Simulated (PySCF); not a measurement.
Write Cartesian coordinates for `C=C/C=C/C` as optimised with PBE0-D3(BJ)/def2-SVP.

```xyz
13
C5H8 angstrom
C     -2.5776    0.6932    0.0031
C     -1.5107   -0.0855   -0.2272
C     -0.1613    0.2112    0.2205
C      0.9048   -0.5699   -0.0206
C      2.2983   -0.2875    0.4230
H     -3.5716    0.4205   -0.3583
H     -2.4874    1.6297    0.5625
H     -1.6409   -1.0175   -0.7911
H     -0.0250    1.1373    0.7937
H      0.7495   -1.4924   -0.5960
H      2.3632    0.6534    0.9886
H      2.6872   -1.0994    1.0609
H      2.9834   -0.2169   -0.4392
```

Orientation and origin are arbitrary. Atoms count from 1 in this order. The 4 C–C bonds span 1.341 Å (C1=C2, drawn double) to 1.489 Å (C4–C5, drawn single), a spread of 0.148 Å. Of the pairs four or more bonds apart, H9···H11 is among the closest relative to their van der Waals radii: 2.44 Å, 102 % of the sum of Bondi's values. The 5 heavy atoms lie in one plane (0.002 Å rms).

Bonds between heavy atoms (Å): C1=C2 1.341, C2–C3 1.452, C3=C4 1.343, C4–C5 1.489.

Theory: PBE0-D3(BJ)/def2-SVP geometry optimisation, gas phase in PySCF 2.14.0.

Point group: Cs (tolerance 0.08 Å). Not checked by PBE0-D3(BJ)/def2-SVP frequencies. The numbers are those of one conformer (C1–C2–C3–C4 180°).

Time and hardware: the PBE0-D3(BJ)/def2-SVP geometry optimisation behind this (13 atoms in its input) took 32 s on one thread of Arm Neoverse V2, with a peak memory of 0.45 GiB. The host was shared, so the time is rough.
